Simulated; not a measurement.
Input file:

```yaml
crystal:
  periodic: [false, false, false]
  atoms:
    - {symbol: B, position_ang: [0.000000, 0.000000, 0.000000]}
    - {symbol: F, position_ang: [0.000000, 0.000000, 1.263100]}
basis:
  gaussian: {orbitals: cc-pVDZ}
magnetization: {spin_polarized: true, initial_magnetization: 0}
hamiltonian: {pseudopotentials: {relativity: scalar}}
correlation: {method: bccd, electrons: valence}
output: {forces: true}
```

```sh
$ dft run in.yaml --threads 1 --pin off --events-out ev --progress --plain --max-ram 2393MiB
```

The program prints:

```
262 factors; integrals over basis functions are off by at most 4.7e-4 eV
mean field evaluation 1: about -3378.6741 eV, gradient 1.4e1 eV
mean field evaluation 2: about -3378.6756 eV, gradient 1.4e1 eV
mean field evaluation 4: about -3379.5080 eV, gradient 8.7e-1 eV
mean field evaluation 8: about -3379.5158 eV, gradient 2.1e-4 eV
mean field evaluation 16: about -3378.3581 eV, gradient 5.4e0 eV
mean field -3379.51577423 eV, -124.1949139847 hartree, gradient 1.3e-6 eV, S^2 0.000000; 2 other end points of the search recorded, 0 dependent functions left out
2 core orbitals not correlated: weight in the atoms' cores, before any rotation towards them, 1.000 or more for the frozen orbitals, at most 0.000 for the correlated occupied ones
reference -3379.51577423 eV, -124.1949139847 hartree; 5, 5 occupied and 21, 21 virtual orbitals, 262 factors
second order -6.79628355 eV of doubles, -0.00000000 eV of singles
cycle   1  -6.88962933 eV  change   -9.3e-2 eV  update   8.5e-2
cycle   2  -7.12570980 eV  change   -2.4e-1 eV  update   3.4e-2
cycle   3  -7.21543117 eV  change   -9.0e-2 eV  update   1.9e-2
cycle   4  -7.20787094 eV  change    7.6e-3 eV  update   3.7e-3
cycle   5  -7.20709953 eV  change    7.7e-4 eV  update   1.2e-3
cycle   6  -7.20763828 eV  change   -5.4e-4 eV  update   2.3e-4
cycle   7  -7.20760231 eV  change    3.6e-5 eV  update   6.6e-5
cycle   8  -7.20760308 eV  change   -7.7e-7 eV  update   1.6e-5
cycle   9  -7.20761892 eV  change   -1.6e-5 eV  update   4.4e-6
cycle  10  -7.20762008 eV  change   -1.2e-6 eV  update   1.4e-6
cycle  11  -7.20762194 eV  change   -1.9e-6 eV  update   5.2e-7
cycle  12  -7.20762207 eV  change   -1.3e-7 eV  update   1.0e-7
the calculation of the forces begins
Total energy: -3386.72339629 eV, -124.4597892101 hartree
Relativity: scalar
Atom 0 at     0.000000     0.000000     0.000000 Å, force     0.000000     0.000000    -1.389165 eV/Å
Atom 1 at     0.000000     0.000000     1.263100 Å, force    -0.000000    -0.000000     1.389165 eV/Å
Dipole moment:    -0.000000    -0.000000     0.194416 e Å
```

Forces (eV/Å):
```
B    0.000  0.000 -1.389
F    0.000  0.000  1.389
```

Ran on 1 thread of Intel Xeon Platinum 8488C, shared host: 1.1 s wall, 0.14 GiB peak host memory.
